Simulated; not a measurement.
**H2O− (doublet): trial inputs and their diagnosis at angle H2–O1–H3 = 101.6°**

1 input is run for H2O− (doublet) as typed; the log has to tell whether the result can be used and what must change.

Program: an electronic-structure code, Gaussian basis. Level of theory: the settings change from run to run. These are calculated values, not measurements.

## Step 1: The system

The geometry derives from a PBE0/def2-TZVPD stationary point (not a proven minimum). One angle is set to the value named; bond lengths are kept.

3 atoms, charge -1, spin multiplicity 2.

Atoms are counted from 1 here; the program's logs count them from 0.

Bond lengths: O1–H2 0.977 Å, O1–H3 0.977 Å. Angles: H2–O1–H3 101.6°.

## Step 2: Attempt 1

in.yaml

```yaml
crystal:
  periodic: [false, false, false]
  atoms:
    - {symbol: O, position_ang: [0.000000, -0.069082, 0.000000]}
    - {symbol: H, position_ang: [0.000000, 0.548282, 0.757588]}
    - {symbol: H, position_ang: [0.000000, 0.548282, -0.757588]}
basis:
  gaussian: {orbitals: cc-pVDZ}
total_charge: -1
magnetization: {spin_polarized: false, initial_magnetization: 1}
correlation: {active_space: {window: {electrons: 3, orbitals: 6}, states: [{multiplicity: 2, weights: [1, 0.5]}]}}
nroots: 3
```

Command:

```bash
$ dft run in.yaml --threads 1 --pin off --events-out ev --progress --plain --max-ram 2393MiB
```

What it wrote:

```text
Error: YAML parse error: error: line 12 column 1: unknown field `nroots`, expected one of crystal, accuracy, basis, kpoints, hamiltonian, magnetization, projection, total_charge, correlation, batch, efield, external_charges, scf, relax, neb, saddle, md, ramp, phonons, dielectric, real_time, elastic, magnetic_configurations, gw, evaluate, workflow, output, checkpoint, execution
  --> <input>:12:1
   |
10 | magnetization: {spin_polarized: false, initial_magnetization: 1}
11 | correlation: {active_space: {window: {electrons: 3, orbitals: 6},…
12 | nroots: 3
   | ^ unknown field `nroots`, expected one of crystal, accuracy, basis, kpoints, hamiltonian, magnetization, projection, total_charge, correlation, batch, efield, external_charges, scf, relax, neb, saddle, md, ramp, phonons, dielectric, real_time, elastic, magnetic_configurations, gw, evaluate, workflow, output, checkpoint, execution
```

Wall time 0.03 s (1 thread of Intel Xeon 6975P-C, shared host).

**Diagnosis.** The run was refused. The input holds a key that the program doesn't read here. Fix: remove it or spell it as the reference does.

## Step 3: Summary

```tsv
attempt	level	ended	cause	time
1	CASSCF(3,6)/cc-pVDZ	refused	the input holds a key that the program doesn't read here	0.03 s
```

1 refused.
